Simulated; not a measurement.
Complex: HF (SMILES F) (first 2 atoms) with HF (SMILES F); geometry from B3LYP-D3(BJ)/def2-TZVP.
(charge 0, multiplicity 1):
```xyz
4

F     -0.08442     0.71660    -0.14916
H     -0.04781     0.55089     0.76704
F      0.35562    -0.06591     2.41515
H      1.03050    -0.70268     2.41247
```

Basis-set superposition error: the interaction energy with monomers in their own basis, and in the dimer's basis (counterpoise).

Codes used: the program with Gaussian orbitals. Each number belongs to the level named beside it.

```
level                uncorrected (kcal/mol)  counterpoise (kcal/mol)  difference
-------------------  ----------------------  -----------------------  ----------
PBE/def2-TZVPPD                       -4.70                    -4.66        0.04
B97M-V/def2-TZVPPD                    -4.98                    -4.95        0.03
B3LYP/def2-TZVPPD                     -4.49                    -4.45        0.04
PBE0/def2-TZVPPD                      -4.76                    -4.72        0.03
BHLYP/def2-TZVPPD                     -5.06                    -5.03        0.03
wB97X-V/def2-TZVPPD                   -4.73                    -4.69        0.04
wB97M-V/def2-TZVPPD                   -4.73                    -4.69        0.04
B2PLYP/def2-TZVPPD                    -4.65                    -4.49        0.16
SCS-MP2/aug-cc-pVQZ                   -4.40                    -4.10        0.30
CCSD(T)/aug-cc-pVDZ                   -4.83                    -4.00        0.83
```

The error is largest for CCSD(T)/aug-cc-pVDZ (0.83 kcal/mol) and smallest for BHLYP/def2-TZVPPD (0.03 kcal/mol).
